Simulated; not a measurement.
Breaking the N1–N2 bond in N2 (multiplicity 1 held). Energies count from the point at 1.091 Å.


Restricted levels (R-, RO-) in cc, def2 and unpolarised 6-31G sets keep to the state of the molecule at rest. Unrestricted levels (U-) break spin symmetry where that is lower. Active spaces are followed from rest. Levels need not reach the same state.

Frozen-core correlation.

Programs: an electronic-structure code with Gaussian orbitals. Each number belongs to the level named beside it.

Problem. Give the energy at R = 4.364 Å at the level R-HF/cc-pVDZ.

Solution. 696.4 kcal/mol

Problem. Give the energy at R = 4.364 Å at the level FIC-MRCISD+Q on CASSCF(10,8)/cc-pVDZ.

Solution. 198.8 kcal/mol

Problem. What energy at R = 4.364 Å does U-MP2/cc-pVDZ give?

Solution. 210.5 kcal/mol

Doubts at one or more of the structures used: a restricted determinant that unrestricted orbitals would lower (R-HF/cc-pVDZ); a spin-contaminated determinant (U-MP2/cc-pVDZ).
